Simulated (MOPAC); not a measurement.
# C3H7O (SMILES CC(C)[O]): RM1

Aim: the vertical ionisation energy of C3H7O at RM1, from 2 runs. 

Program for the calculation: MOPAC 23.2.5.

11 further runs of the same task are left out: 1 that didn't finish, 10 set aside as unsound or not needed.

## (1) The structure to begin with

The species is C3H7O (11 atoms), meant as a doublet with charge 0. SMILES: `CC(C)[O]`. Geometry: optimised at RM1.

Bond lengths: C1–C2 1.532 Å, C2–C3 1.532 Å, C2–O4 1.345 Å, C1–H5 1.099 Å, C1–H6 1.098 Å, C1–H7 1.099 Å, C2–H8 1.135 Å, C3–H9 1.099 Å, C3–H10 1.099 Å, C3–H11 1.098 Å. Some angles: C1–C2–C3 111.3°, C1–C2–O4 111.8°, C3–C2–O4 111.8°, C1–C2–H8 110.0°, C3–C2–H8 110.0°, O4–C2–H8 101.5°, C2–C1–H5 111.9°, C2–C1–H6 111.5°, C2–C1–H7 111.6°, C2–C3–H9 111.6°.

## (2) Vibrational wavenumbers at RM1

File mol.mop:

```
THERMO(200,600,200) DOUBLET FORCE RM1 AUX(PRECISION=6) T=10M THREADS=1
frequencies of C3H7O
CC(C)[O]
C     -0.276132 +1     1.078771 +1    -0.653097 +1
C     -0.482021 +1    -0.347087 +1    -0.132665 +1
C      0.672414 +1    -0.781178 +1     0.775695 +1
O     -0.682857 +1    -1.220283 +1    -1.136094 +1
H     -1.094805 +1     1.396911 +1    -1.313563 +1
H     -0.217981 +1     1.802871 +1     0.170301 +1
H      0.653283 +1     1.168317 +1    -1.232335 +1
H     -1.465854 +1    -0.417484 +1     0.428777 +1
H      1.635089 +1    -0.757519 +1     0.246506 +1
H      0.538960 +1    -1.806512 +1     1.147880 +1
H      0.764951 +1    -0.123570 +1     1.650154 +1
```

Run with:

```bash
$ mopac mol.mop
```

mol.out:

```text
MOPAC v23.2.5
RM1 CALCULATION RESULTS
[...]
           Empirical Formula: C3 H7 O  =    11 atoms
      MOLECULAR POINT GROUP   :   Cs
[...]
 DIPOLE           X         Y         Z       TOTAL
 POINT-CHG.    -0.533     0.780     1.323     1.626
 HYBRID        -0.124     0.182     0.214     0.307
 SUM           -0.657     0.962     1.537     1.929
          GRADIENT NORM =   0.03002
[...]
          ZERO POINT ENERGY      58.001 KCAL/MOL
[...]
 FREQUENCY           155.45         C  3 -- H 11         +16.6% (261.3%)      2.0%
[...]
 FREQUENCY           193.01         C  1 -- H  5         +16.7% (205.9%)      0.5%
[...]
 FREQUENCY          3037.75         C  1 -- H  6         +31.9% ( 58.1%)     99.0%
[...]
 FREQUENCY          3038.88         C  3 -- H 11         +31.1% ( 57.3%)     98.9%
[...]
 FREQUENCY          3088.71         C  1 -- H  6         +16.9% ( 40.0%)     95.7%
[...]
 FREQUENCY          3088.79         C  3 -- H 10         +17.0% ( 40.1%)     95.8%
[...]
   TEMP. (K)   PARTITION FUNCTION   H.O.F.    ENTHALPY  HEAT CAPACITY ENTROPY
                                   KCAL/MOL   CAL/MOLE    CAL/K/MOL  CAL/K/MOL
 298.00  VIB.     0.4928D+01                  1473.0388    11.4749     8.1125
         ROT.     0.4462D+05                   888.2803     2.9808    24.2556
         INT.     0.2199D+06                  2361.3191    14.4557    32.3681
         TRA.     0.4391D+27                  1480.4672     4.9680    38.1474
         TOT.                      -19.156    3841.7863    19.4237    70.5155
 200.00  VIB.     0.2277D+01                   584.3706     6.8485     4.5575
         ROT.     0.2453D+05                   596.1613     2.9808    23.0669
[...]
           FORCE CONSTANT IN CARTESIAN COORDINATES (Millidynes/A)
    ATOM   CHEMICAL       X               Y               Z
   NUMBER   SYMBOL  FORCE CONSTANT  FORCE CONSTANT  FORCE CONSTANT
      1       C        7.571962        7.962835        7.886412
      2       C        7.981011        8.709662        7.893945
      3       C        7.887318        7.647477        7.886414
      4       O        2.171821        3.595753        5.210972
      5       H        1.362057        4.535918        0.563865
      6       H        1.322101        1.556709        3.579348
      7       H        1.326498        1.579406        3.539848
      8       H        1.067442        1.514114        2.985493
      9       H        1.024774        1.881138        3.539839
     10       H        5.177236        0.720741        0.563864
[...]
 * JOB ENDED NORMALLY *
[...]
```

Run time: 0.2 s. Hardware: 1 thread of AMD EPYC 9R45 (Zen 5), shared host.

## (3) The singlet cation: a single-point energy at RM1

File job.mop:

```
CHARGE=1 1SCF DISP RM1 AUX(PRECISION=6) THREADS=1
RM1 energy

C     -0.276132 +1     1.078771 +1    -0.653097 +1
C     -0.482021 +1    -0.347087 +1    -0.132665 +1
C      0.672414 +1    -0.781178 +1     0.775695 +1
O     -0.682857 +1    -1.220283 +1    -1.136094 +1
H     -1.094805 +1     1.396911 +1    -1.313563 +1
H     -0.217981 +1     1.802871 +1     0.170301 +1
H      0.653283 +1     1.168317 +1    -1.232335 +1
H     -1.465854 +1    -0.417484 +1     0.428777 +1
H      1.635089 +1    -0.757519 +1     0.246506 +1
H      0.538960 +1    -1.806512 +1     1.147880 +1
H      0.764951 +1    -0.123570 +1     1.650154 +1
```

Run with:

```bash
$ mopac job.mop
```

job.out:

```text
MOPAC v23.2.5
RM1 CALCULATION RESULTS
[...]
           Empirical Formula: C3 H7 O  =    11 atoms
      MOLECULAR POINT GROUP   :   Cs
[...]
     SCF FIELD WAS ACHIEVED
[...]
                              SUM =        234.07574 KCAL/MOL = FINAL HEAT OF FORMATION
          TOTAL ENERGY            =       -779.84633 EV
          ELECTRONIC ENERGY       =      -2497.50223 EV
          CORE-CORE REPULSION     =       1717.65590 EV
          COSMO AREA              =        104.00 SQUARE ANGSTROMS
          COSMO VOLUME            =         88.61 CUBIC ANGSTROMS
          IONIZATION POTENTIAL    =         18.034894 EV
          HOMO LUMO ENERGIES (EV) =        -18.035 -9.972
          NO. OF FILLED LEVELS    =         12
          MOLECULAR WEIGHT        =         59.0877         POINT GROUP:  Cs
[...]
                             CARTESIAN COORDINATES
   1    C       -0.276132000     1.078771000    -0.653097000
   2    C       -0.482021000    -0.347087000    -0.132665000
   3    C        0.672414000    -0.781178000     0.775695000
   4    O       -0.682857000    -1.220283000    -1.136094000
   5    H       -1.094805000     1.396911000    -1.313563000
   6    H       -0.217981000     1.802871000     0.170301000
   7    H        0.653283000     1.168317000    -1.232335000
   8    H       -1.465854000    -0.417484000     0.428777000
   9    H        1.635089000    -0.757519000     0.246506000
  10    H        0.538960000    -1.806512000     1.147880000
  11    H        0.764951000    -0.123570000     1.650154000
           Empirical Formula: C3 H7 O  =    11 atoms
[...]
              NET ATOMIC CHARGES AND DIPOLE CONTRIBUTIONS
  ATOM NO.   TYPE          CHARGE      No. of ELECS.   s-Pop       p-Pop
    1          C          -0.216018        4.2160     1.17209     3.04392
    2          C          -0.020353        4.0204     1.23065     2.78971
    3          C          -0.217952        4.2180     1.17208     3.04587
    4          O           0.187600        5.8124     1.93861     3.87379
    5          H           0.135251        0.8647     0.86475
    6          H           0.140441        0.8596     0.85956
    7          H           0.160187        0.8398     0.83981
    8          H           0.395275        0.6047     0.60472
    9          H           0.160025        0.8400     0.83997
   10          H           0.135337        0.8647     0.86466
   11          H           0.140206        0.8598     0.85979
 DIPOLE           X         Y         Z       TOTAL
 POINT-CHG.    -1.097     0.555     1.427     1.883
 HYBRID        -0.250    -0.074     0.074     0.271
 SUM           -1.347     0.481     1.500     2.073
[...]
 * JOB ENDED NORMALLY *
[...]
```

It took 0.04 s on 1 thread of AMD EPYC 9R45 (Zen 5), shared host.

## (4) What came out

At RM1:

```
                                          quantity           value
                     run 2, RM1: heat of formation  -19.2 kcal/mol
            run 2, RM1: lowest harmonic wavenumber        155 cm⁻¹
           run 2, RM1: highest harmonic wavenumber       3089 cm⁻¹
                     run 2, RM1: zero-point energy    242.7 kJ/mol
                      singlet cation: total energy    -28.65882 Eh
                       singlet cation: HOMO energy       -18.04 eV
                       singlet cation: LUMO energy        -9.97 eV
                     singlet cation: HOMO–LUMO gap         8.06 eV
                 singlet cation: heat of formation  234.1 kcal/mol
vertical ionisation energy (to the singlet cation)       10.981 eV
```

The vertical ionisation energy comes to 10.98 eV (253 kcal/mol). Only the singlet of the ionised species was computed; a triplet could lie lower. All 27 modes (run 2, RM1) are real, so the shape is a minimum at this level.
